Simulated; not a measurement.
Reaction (substitution at a C–C bond): `C=CCC#CC` + H–F → `C=CCF` + `C#CC`

Program: an electronic-structure code. Geometries: PBE0-D4/def2-TZVP. ΔE: electronic, gas phase. CCSD(T)/CBS adds triple-zeta CCSD(T) − MP2 to the extrapolated MP2 energy (def2 sets, frozen cores). This one scheme is used for every species. Each species was taken in one conformer, which may not be the lowest.

`C=CCC#CC`:

```xyz
14

C     2.282    1.451   -1.027
C     1.636    0.322   -0.781
C     1.114   -0.077    0.569
C    -0.311   -0.380    0.549
C    -1.486   -0.628    0.508
C    -2.906   -0.923    0.464
H     2.467    2.180   -0.245
H     2.647    1.689   -2.019
H     1.452   -0.386   -1.585
H     1.318    0.719    1.292
H     1.658   -0.963    0.920
H    -3.323   -0.692   -0.520
H    -3.096   -1.979    0.670
H    -3.452   -0.333    1.205
```

H–F:

```xyz
2

F    -0.145    0.380    0.215
H     0.145   -0.380   -0.215
```

`C=CCF`:

Cartesian coordinates in Å:
```
C 0.348 1.127 0.717
C 0.181 0.397 -0.374
C -0.331 -0.999 -0.392
F -0.619 -1.459 0.873
H 0.727 2.140 0.660
H 0.111 0.732 1.698
H 0.421 0.802 -1.354
H -1.248 -1.065 -0.991
H 0.409 -1.675 -0.837
```

`C#CC`:

```xyz
7

C     0.096   -1.697    0.011
C     0.028   -0.500    0.003
C    -0.054    0.948   -0.006
H     0.156   -2.760    0.017
H    -1.070    1.279   -0.233
H     0.227    1.359    0.966
H     0.616    1.371   -0.758
```

| level | ΔE (eV) |
| --- | --- |
| HF/def2-QZVPP | 0.40 |
| HF/CBS(def2) | 0.40 |

**Question.** What does CCSD(T)/CBS give? (Best estimate.)

**Answer.** The calculation gave: +0.65 eV. The listed levels differ from it by -0.25, -0.25 eV.

Largest T1 diagnostic among the species: 0.011.

In def2-TZVPP, CCSD(T) changes the Hartree–Fock value by +0.22 eV (the triples alone add +0.02 eV) and MP2 changes it by +0.36 eV. The D4 term adds +0.07 eV with B3LYP and +0.04 eV with PBE0; it sums over pairs of atoms, weighted by their polarisabilities, and B3LYP, whose exchange is more repulsive, gets the larger term.

B3LYP here is the variant with VWN-RPA as its local correlation; programs differ in this.

CCSD(T)/CBS has its own doubt, a few kJ/mol and more with outer-core shells, so smaller differences from it don't rank the levels.

Wall times of runs on species here (2 to 14 atoms): PBE0-D4/def2-TZVPP single point (4 runs), 0.15 to 3.7 s each on 2 to 4 threads; CCSD(T)/def2-TZVPP single point (4 runs), 0.25 s to 19 min each on 2 to 4 threads, plus one NVIDIA H100 GPU for one of the runs; PBE0-D4/def2-TZVP relaxation (4 runs), 0.76 to 85 s each on 2 to 4 threads; MP2/def2-QZVPP single point, 48 s on 4 threads. They ran on AMD EPYC 7R13 or Arm Neoverse V1 (where recorded). Some hosts and some GPUs were shared, so the times are rough. The program was a development build.
